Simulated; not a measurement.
Species: bis(prop-2-enyl)borinic acid, C$_{6}$H$_{11}$BO, charge 0, multiplicity 1. SMILES: C(B(CC=C)O)C=C
Structure (B3LYP-D3(BJ)/def2-TZVP minimum search):
```
B
O 1 1.3563
H 2 0.9698 1 112.04
C 1 1.5804 2 117.50 3 178.42
H 4 1.0925 1 109.96 2 18.40
H 4 1.1009 5 106.38 1 114.01
C 4 1.4976 5 110.84 6 118.39
C 7 1.3279 4 125.35 5 10.76
H 8 1.0823 7 121.59 4 178.66
H 8 1.0844 9 116.91 7 -179.80
H 7 1.0872 8 118.40 9 0.14
C 1 1.5945 2 120.00 3 -2.47
H 12 1.0931 1 110.17 2 144.45
H 12 1.0977 13 105.76 1 -113.33
C 12 1.4939 13 111.19 14 -120.10
C 15 1.3313 12 125.49 13 148.57
H 16 1.0822 15 121.62 12 176.75
H 16 1.0849 17 116.82 15 -178.25
H 15 1.0871 16 118.24 17 1.33
```
Charge 0, spin multiplicity 1.


Wanted: enthalpy of formation at 298 K (from the atomisation energy, B3LYP-D3(BJ)/def2-TZVP harmonic zero-point and thermal terms from the program, and the atoms' enthalpies of formation in the G2/97 table, which holds older values for B and Si; no spin-orbit terms, and no core term in the frozen-core levels), in kcal/mol. Valence correlation only, unless marked. UHF or UKS for open shells. No spin-orbit coupling. No relativistic terms. The coupled-cluster limit lacks core correlation, which all-electron functionals hold. CBS marks a two-point X^-3 extrapolation of the correlation energy; Hartree-Fock from the larger set. [CCSD(T)-MP2]/basis is that difference in the basis named.

| level | program | enthalpy of formation at 298 K (kcal/mol) |
|---|---|---|
| HF/6-31G | unnamed code | 492.9 |
| PBE0/def2-TZVPD | unnamed code | -63.0 |
| BHLYP/def2-TZVPD | unnamed code | 5.5 |
| LC-wPBE-D4/def2-TZVPD | unnamed code + dftd4 | -64.1 |
| MP2/aug-cc-pVTZ | unnamed code | -50.3 |
| SCS-MP2/6-31G* | unnamed code | 91.1 |
| SCS-MP2/cc-pVTZ | unnamed code | -28.0 |

Task: What does RI-MP2/CBS(aug-cc-pVTZ,aug-cc-pVQZ)+[CCSD(T)-MP2]/aug-cc-pVTZ give?

Result: -53.0 kcal/mol, so SCS-MP2/cc-pVTZ differs from it by 25.0 kcal/mol.
